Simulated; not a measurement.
`CCC(C)N` and `CCC(N)F` differ in one atom or group.

PBE0-D4/def2-TZVP geometries, multiplicity 1. Each molecule was computed in one conformer, which needn't be the lowest.

```tsv
property	`CCC(C)N`
HOMO energy (PBE0/def2-TZVPP) / eV	-6.78
HOMO energy (B3LYP/def2-TZVPP) / eV	-6.55
LUMO energy (B3LYP/def2-TZVPP) / eV	0.70
LUMO energy (ωB97M-V/def2-TZVPP) / eV	2.47
HOMO–LUMO gap (PBE0/def2-TZVPP) / eV	7.83
size of the dipole moment (ωB97M-V/def2-TZVPP) / D	1.26
```

What does the change do to each property? (An estimate is asked.)

The program gave:
```csv
property,`CCC(N)F`,shift
HOMO energy (PBE0/def2-TZVPP) / eV,-7.80,-1.02
HOMO energy (B3LYP/def2-TZVPP) / eV,-7.55,-1.00
LUMO energy (B3LYP/def2-TZVPP) / eV,0.90,0.20
LUMO energy (ωB97M-V/def2-TZVPP) / eV,2.64,0.17
HOMO–LUMO gap (PBE0/def2-TZVPP) / eV,9.08,1.25
size of the dipole moment (ωB97M-V/def2-TZVPP) / D,0.98,-0.28
```

With PBE0 the HOMO falls by 1.02 eV and the LUMO rises by 0.23 eV, so the gap widens by about 1.25 eV. PBE moves the HOMO by -0.92 eV and ωB97M-V by -1.06 eV. Dipoles are sizes alone; their direction can turn.

B3LYP here is the variant with VWN-RPA as its local correlation; programs differ in this.

Positive LUMOs are unbound, so they and the gaps depend on the basis.

Wall times of runs on species here (13 to 16 atoms): PBE0-D4/def2-TZVPP single point (2 runs), 2.6 to 3.7 s each; wB97M-V/def2-TZVPP single point (2 runs), 10 to 12 s each; PBE0-D4/def2-TZVP relaxation (2 runs), 21 to 31 s each; PBE0-D4/def2-TZVP vibrational analysis, 4 min. They ran on 4 threads of Arm Neoverse V2 or Intel Xeon Platinum 8375C. The hosts were shared, and the program was a development build.
